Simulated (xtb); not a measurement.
xtb input:

```bash
xtb mol.xyz --gfn 2 --sp --chrg 0 --uhf 2
```
mol.xyz:
```
2

N     -0.00000000    -0.00000000    -0.63622826
N      0.00000000     0.00000000     0.63622826
```

Question: What final total energy does it print?

Answer: -5.58345 Eh (GFN2-xTB).
